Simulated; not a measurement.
Basis-set extrapolation for C4H10S (`CCC(C)S`) (PBE0-D4/def2-TZVP geometry, frozen core). Multiplicity 1, RHF reference.

|  | def2-TZVPP | def2-QZVPP |
| --- | --- | --- |
| HF | -554.896793 | -554.915663 |
| MP2 correlation | -0.891257 | -0.951060 |
| CCSD(T) correlation | -0.992567 | not run |

Energies in hartree. Use E(X) = E(∞) + A·exp(−7.88·√X) for Hartree–Fock and E(X) = E(∞) + B·X^(−2.97) for correlation, with X = 3 and 4, and add CCSD(T) minus MP2 of the smaller set to the MP2 limit.

Q: What is the CCSD(T) energy at the basis-set limit?

A: HF limit: -554.915663 + (-0.018870) × 0.13774 = -554.91826. MP2 limit: -0.951060 + (-0.059803) × 0.74074 = -0.99536. Higher-order term: -0.992567 − (-0.891257) = -0.10131. Total: -556.01493 hartree, 3.42 eV below CCSD(T)/def2-TZVPP.

Wall time of a run on this molecule: PBE0-D4/def2-TZVP relaxation, 31 s. It ran on one NVIDIA H100 GPU, with 2 threads of AMD EPYC 7R13. Shared host and GPU; development build.
